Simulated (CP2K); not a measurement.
**CH7AlSi (SMILES [CH3][AlH][SiH3]) at GFN2-xTB**

Aim: the energy change on altering one bond length of CH7AlSi at GFN2-xTB, from 2 runs. 

The calculation is run with CP2K 2026.2.

2 further runs of the same task are left out: 2 set aside as unsound or not needed.

### 1 The structure to begin with

CH7AlSi has 10 atoms, charge 0, and is taken as a singlet. SMILES: `[CH3][AlH][SiH3]`. The shape is that of a PBE0-D4/def2-TZVP optimisation.

Bond lengths: C1–Al2 1.953 Å, Al2–Si3 2.461 Å, C1–H4 1.096 Å, C1–H5 1.092 Å, C1–H6 1.096 Å, Al2–H7 1.593 Å, Si3–H8 1.494 Å, Si3–H9 1.494 Å, Si3–H10 1.490 Å. Some angles: C1–Al2–Si3 120.6°, C1–Al2–H7 118.9°, Si3–Al2–H7 120.4°, Al2–C1–H4 110.5°, Al2–C1–H5 113.7°, Al2–C1–H6 110.2°, Al2–Si3–H8 110.9°, Al2–Si3–H9 110.7°, Al2–Si3–H10 114.1°, H4–C1–H5 108.0°.

### 2 The energy at GFN2-xTB

qs.inp

```
&GLOBAL
 PROJECT qs
 RUN_TYPE ENERGY
 PRINT_LEVEL MEDIUM
&END

&FORCE_EVAL
 METHOD Quickstep
 &DFT
  CHARGE 0
  MULTIPLICITY 1
  ! Quickstep
  &QS
   METHOD XTB
   EPS_DEFAULT 1.0E-10
   &XTB
    GFN_TYPE TBLITE
    &TBLITE
     METHOD GFN2
    &END
    CHECK_ATOMIC_CHARGES F
   &END
  &END
  ! isolated system
  &POISSON
   PERIODIC NONE
   POISSON_SOLVER ANALYTIC
  &END
  ! SCF settings
  &SCF
   SCF_GUESS ATOMIC
   EPS_SCF 1.0E-07
   MAX_SCF 150
   ADDED_MOS 8
   &DIAGONALIZATION
    ALGORITHM STANDARD
   &END
   &MIXING
    METHOD DIRECT_P_MIXING
    ALPHA 0.4
   &END
  &END
  &PRINT
   &MOMENTS
    PERIODIC F
    REFERENCE COM
    MAX_MOMENT 1
   &END
   &MO ON
    ENERGIES T
    OCCUPATION_NUMBERS T
    NDIGITS 6
    &EACH
     QS_SCF 0
    &END
    ADD_LAST NUMERIC
   &END
   &HIRSHFELD OFF
   &END
  &END
 &END
 &SUBSYS
  &CELL
   ABC [angstrom] 16.6 16.4 16.3
   PERIODIC NONE
  &END
  &COORD
   UNIT bohr
   C     -2.6992848     1.8277431    -1.4974190
   Al     0.7730870     0.5848702    -1.3623036
   Si     2.1952948    -2.0924937     2.1644923
   H     -3.6078651     1.2458964    -3.2645019
   H     -3.8750724     1.1793781     0.0691640
   H     -2.7174262     3.8985050    -1.4936395
   H      2.6775529     1.3401938    -3.5672360
   H      0.6328693    -4.4363211     2.3451501
   H      1.8901041    -0.7464418     4.6269944
   H      4.8879656    -2.8980840     1.9849683
  &END
  &TOPOLOGY
   &CENTER_COORDINATES
   &END
  &END
 &END
&END
```

Run with:

```
$ OMP_NUM_THREADS=1 cp2k.psmp qs.inp > qs.out
```

The log of the run:

```text
CP2K| version string:                                       CP2K version 2026.2
[...]
 GLOBAL| Method name                                                        CP2K
[...]
 GLOBAL| Run type                                                         ENERGY
[...]
                             - Atoms:                                         10
[...]
                             - Spherical basis functions:                     29
[...]
 Number of electrons:                                                         18
[...]
  *** SCF run converged in    18 steps ***
[...]
  Fermi energy:                                                -0.24722291565499
[...]
 TB_DIPOLE| Moment [Debye]         -0.96392687       0.15480874       0.24235203
 TB_DIPOLE| Derivative [a.u.]       0.00000000       0.00000000       0.00000000
[...]
 ENERGY| Total FORCE_EVAL ( QS ) energy [hartree]             -8.467270570306585
[...]
```

Wall time 1.2 s (1 thread of Intel Xeon at 2.70GHz, shared host); peak memory 0.19 GiB.

### 3 The distorted shape at the same level

gas.inp

```
&GLOBAL
  PROJECT_NAME gas
  RUN_TYPE ENERGY
  PRINT_LEVEL MEDIUM
&END GLOBAL

&FORCE_EVAL
  METHOD QS
  &DFT
    &QS
      METHOD XTB
      EPS_DEFAULT 1.0E-10
      &XTB
        GFN_TYPE TBLITE
        &TBLITE
          METHOD GFN2
        &END TBLITE
        CHECK_ATOMIC_CHARGES F
      &END XTB
    &END QS
    &POISSON
      PERIODIC NONE
      POISSON_SOLVER ANALYTIC
    &END POISSON
    &SCF
      SCF_GUESS ATOMIC
      EPS_SCF 1.0E-07
      MAX_SCF 150
      ADDED_MOS 8
      &DIAGONALIZATION
        ALGORITHM STANDARD
      &END DIAGONALIZATION
      &MIXING
        METHOD DIRECT_P_MIXING
        ALPHA 0.4
      &END MIXING
    &END SCF
    &PRINT
      &MOMENTS
        PERIODIC F
        REFERENCE COM
        MAX_MOMENT 1
      &END MOMENTS
      &MO ON
        ENERGIES T
        OCCUPATION_NUMBERS T
        NDIGITS 6
        &EACH
          QS_SCF 0
        &END EACH
        ADD_LAST NUMERIC
      &END MO
      &HIRSHFELD OFF
      &END HIRSHFELD
    &END PRINT
  &END DFT
  &SUBSYS
    &CELL
      ABC 16.6 16.4 16.7
      PERIODIC NONE
    &END CELL
    &COORD
      UNIT bohr
      C     -2.6077219     1.4239067    -2.2362074
      Al     0.8646499     0.1810339    -2.1010920
      Si     2.2868577    -2.4963301     1.4257039
      H     -3.5163022     0.8420601    -4.0032903
      H     -3.7835095     0.7755417    -0.6696245
      H     -2.6258633     3.4946686    -2.2324280
      H      2.7691158     0.9363574    -4.3060244
      H      0.7244322    -4.8401574     1.6063617
      H      1.8901041    -0.7464418     4.6269944
      H      4.9795285    -3.3019203     1.2461799
    &END COORD
    &TOPOLOGY
      &CENTER_COORDINATES
      &END CENTER_COORDINATES
    &END TOPOLOGY
  &END SUBSYS
&END FORCE_EVAL
```

Run with:

```
$ OMP_NUM_THREADS=1 cp2k.psmp -i gas.inp > gas.out 2>&1
```

The log of the run:

```text
CP2K| version string:                                       CP2K version 2026.2
[...]
 GLOBAL| Method name                                                        CP2K
[...]
 GLOBAL| Run type                                                         ENERGY
[...]
                             - Atoms:                                         10
[...]
                             - Spherical basis functions:                     29
[...]
 Number of electrons:                                                         18
[...]
  *** SCF run converged in    17 steps ***
[...]
  Fermi energy:                                                -0.27006796596125
[...]
 TB_DIPOLE| Moment [Debye]         -0.83880882      -0.41960821      -0.97678010
 TB_DIPOLE| Derivative [a.u.]       0.00000000       0.00000000       0.00000000
[...]
 ENERGY| Total FORCE_EVAL ( QS ) energy [hartree]             -8.441554020276961
[...]
```

It took 1.4 s on 1 thread of Intel Xeon at 2.70GHz, shared host; peak memory 0.19 GiB.

### 4 Summary of results

Level: GFN2-xTB.

```
                                                          quantity          value
                                         first shape: total energy    -8.46727 Eh
            first shape: dipole moment (from atomic charges alone)         1.01 D
                                          first shape: HOMO energy       -9.37 eV
                                          first shape: LUMO energy       -5.83 eV
                                        first shape: HOMO–LUMO gap        3.53 eV
                                    first shape: dispersion energy  -12.14 kJ/mol
                                     distorted shape: total energy    -8.44155 Eh
        distorted shape: dipole moment (from atomic charges alone)         1.35 D
                                      distorted shape: HOMO energy       -9.50 eV
                                      distorted shape: LUMO energy       -6.45 eV
                                    distorted shape: HOMO–LUMO gap        3.04 eV
                                distorted shape: dispersion energy  -15.40 kJ/mol
energy change with the Si3–H9 bond stretched from 1.494 to 1.942 Å       0.700 eV
```

With the Si3–H9 bond stretched from 1.494 to 1.942 Å the energy rises by 0.70 eV (67.5 kJ/mol). The first shape isn't relaxed at this level, so the change isn't measured from a minimum. The dipole (first shape) comes from point charges on the atoms alone, without atomic dipoles, so it is partial. The dipole (distorted shape) comes from point charges on the atoms alone, without atomic dipoles, so it is partial.
